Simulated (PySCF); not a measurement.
# Si2H4 (SMILES [SiH][SiH3]) at UCCSDT/STO-6G

What is the vertical triplet–singlet gap of Si2H4 at UCCSDT/STO-6G? Input form: a Python script.

The results are computed with PySCF 2.14.0.

4 further runs of the same task are left out: 4 set aside as unsound or not needed.

## (1) The system as given

Si2H4: 6 atoms, total charge 0, spin state triplet. As SMILES, `[SiH][SiH3]`. The shape is that of a GFN2-xTB optimisation.

Bond lengths: Si1–Si2 2.254 Å, Si1–H3 1.473 Å, Si2–H4 1.467 Å, Si2–H5 1.474 Å, Si2–H6 1.474 Å. Angles: Si1–Si2–H4 105.5°, Si1–Si2–H5 115.5°, Si1–Si2–H6 115.4°, Si2–Si1–H3 128.8°, H4–Si2–H5 107.9°, H4–Si2–H6 107.9°, H5–Si2–H6 104.3°.

## (2) The energy at UCCSDT/STO-6G

The input, start.xyz:

```xyz
6

Si     0.322720    -1.575880     0.287350
Si    -0.300130     0.523270    -0.245660
H      1.427930    -2.017820     1.155760
H     -1.456530     0.376070    -1.136010
H      0.714920     1.325330    -0.951090
H     -0.708920     1.369020     0.889660
```

The input, input.py:

```python
from pyscf import gto, cc

system = gto.M(
    atom='start.xyz',
    charge=0,
    verbose=3,
    spin=2,
    max_memory=1860,
    basis='sto-6g',
)

mf = system.UHF()
mf.conv_tol = 1e-10
mf.kernel()
if not mf.converged:
    mf = mf.newton().run(mf.mo_coeff, mf.mo_occ)

mycc = cc.CCSDT(mf, frozen=10)
mycc.kernel()
e_final = mycc.e_tot
print('E(%s) = %.9f' % ('CCSDT', e_final))
```

Launch:

```bash
$ OMP_NUM_THREADS=1 python input.py
```

What it wrote:

```text
WARN: HOMO 0.0231692839737394 >= LUMO -0.0802622774362003

converged SCF energy = -578.015480003065  <S^2> = 2.0058552  2S+1 = 3.0039009
_make_eris_incore_UCCSDT

WARN: A large `blksize_v_aaa` is being used, which may cause large memory consumption
      for storing contraction intermediates. If memory is sufficient, consider using
      `pyscf.cc.uccsdt_highm.UCCSDT` instead.

WARN: A large `blksize_v_aab` is being used, which may cause large memory consumption
      for storing contraction intermediates. If memory is sufficient, consider using
      `pyscf.cc.uccsdt_highm.UCCSDT` instead.

UCCSDT converged
E(UCCSDT) = -578.1045700224904   E_corr = -0.0890900194257478
E_corr(same-spin) = -0.00231207151233033
E_corr(oppo-spin) = -0.0867779479134175
E(CCSDT) = -578.104570022
```

Wall time 2.2 s (1 thread of Arm Neoverse V1, shared host); peak memory 0.12 GiB.

## (3) The singlet, same level

The input, job.py:

```python
from pyscf import gto, scf, cc

molecule = gto.M(
    atom=[
    ('Si', (0.322720, -1.575880, 0.287350)),
    ('Si', (-0.300130, 0.523270, -0.245660)),
    ('H', (1.427930, -2.017820, 1.155760)),
    ('H', (-1.456530, 0.376070, -1.136010)),
    ('H', (0.714920, 1.325330, -0.951090)),
    ('H', (-0.708920, 1.369020, 0.889660)),
],
    max_memory=1860,
    verbose=3,
    basis='sto-6g',
    spin=0,
)

calc0 = scf.RHF(molecule)
calc0.conv_tol = 1e-10
calc0.kernel()
if not calc0.converged:
    calc0 = calc0.newton().run(calc0.mo_coeff, calc0.mo_occ)

mycc = cc.CCSDT(calc0, frozen=10)
mycc.kernel()
e_final = mycc.e_tot
print(f'total energy: {e_final:.8f} hartree')
```

Launch:

```bash
$ OMP_NUM_THREADS=1 python job.py
```

What it wrote:

```text
converged SCF energy = -577.988762592464
_make_eris_incore_RCCSDT

WARN: A large `blksize` is being used, which may cause large memory consumption
      for storing contraction intermediates. If memory is sufficient, consider using
      `pyscf.cc.rccsdt_highm.RCCSDT` instead.

WARN: A large `blksize_oovv` is being used, which may cause large memory consumption
      for storing contraction intermediates. If memory is sufficient, consider using
      `pyscf.cc.rccsdt_highm.RCCSDT` instead.

WARN: A large `blksize_oooo` is being used, which may cause large memory consumption
      for storing contraction intermediates. If memory is sufficient, consider using
      `pyscf.cc.rccsdt_highm.RCCSDT` instead.

RCCSDT converged
E(RCCSDT) = -578.0941579317836   E_corr = -0.1053953393198892
E_corr(same-spin) = -0.00215565400113035
E_corr(oppo-spin) = -0.103239685318759
total energy: -578.09415793 hartree
```

Run time: 1.5 s. Hardware: 1 thread of Arm Neoverse V1, shared host; peak memory 0.1 GiB.

## (4) Outcome

At UCCSDT/STO-6G, 10 core orbitals frozen:

| quantity | value |
| --- | --- |
| triplet: total energy | -578.10457 Eh |
| triplet: dipole moment (Hartree–Fock density) | 0.84 D |
| triplet: HOMO energy (Hartree–Fock orbitals) (highest over α and β) | -5.23 eV |
| triplet: LUMO energy (Hartree–Fock orbitals) (lowest over α and β) | 6.31 eV |
| triplet: correlation energy (10 core orbitals frozen) | -89.1 mEh |
| triplet: ⟨S²⟩ of the reference determinant | 2.006 |
| triplet: T1 diagnostic | 0.005 |
| singlet: total energy | -578.09416 Eh |
| singlet: dipole moment (Hartree–Fock density) | 1.03 D |
| singlet: HOMO energy (Hartree–Fock orbitals) | -4.29 eV |
| singlet: LUMO energy (Hartree–Fock orbitals) | 5.77 eV |
| singlet: HOMO–LUMO gap (Hartree–Fock orbitals) | 10.06 eV |
| singlet: correlation energy (10 core orbitals frozen) | -105.4 mEh |
| singlet: T1 diagnostic | 0.009 |
| vertical energy of the singlet above the triplet | 0.283 eV |

In words: At this shape the singlet lies 0.28 eV (27.3 kJ/mol) above the triplet. In a minimal basis such a difference can be off by several eV, whatever the method. Mulliken charges (triplet) of the mean-field density run from -0.17 on H4 to +0.51 on Si2.
